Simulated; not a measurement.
## Which isomer of C2HF2N gives these data?

These gas-phase data were calculated for one isomer of C2HF2N at PBE0-D4/def2-SVP (harmonic, unscaled wavenumbers; equilibrium rotational constants with average atomic masses):

```
rotational constants            : 10.05, 4.105, 3.094 GHz
all wavenumbers above 1500 cm⁻¹ : 3101, 2432
```

Candidates:

(1) `N#CC(F)F`, a singlet
(2) `FC1(F)C=N1`, a singlet
(3) `N=C=C(F)F`, a singlet

Task: Which structure fits? Where the bands don't settle it, estimate the moments of inertia from typical bond lengths.

Result: Candidate (1). No mode falls between 3250 and 3800 cm⁻¹, where the N–H stretch of (3) would stand. The rotational constants decide the rest: (2) would give 8.852, 6.233, 4.475 GHz.

The same quantities for all candidates:

```tsv
	rotational constants (GHz)	wavenumbers above 1500 cm⁻¹	E above the lowest, PBE0-D4/def2-SVP (kcal/mol)
(1)	10.05, 4.105, 3.094	3101, 2432	0.0
(2)	8.852, 6.233, 4.475	3242, 1744, 1507	22.2
(3)	10.91, 3.82, 2.855	3441, 2219	29.9
```

Harmonic stretches to hydrogen usually lie a few per cent above observed fundamentals. Each candidate is one conformer. Programs: an electronic-structure code.

Cost: 6 timed runs behind this (inputs of 6 atoms) needed 5.7 to 24 s of wall time each (median 13 s), on 2 threads of Arm Neoverse V2. Launch command: `dft run input.yaml --threads 2 --pin off --max-ram 5220MiB --events-out events.jsonl --progress --plain --runs-dir runs`. The hosts were shared, and the program was a development build.
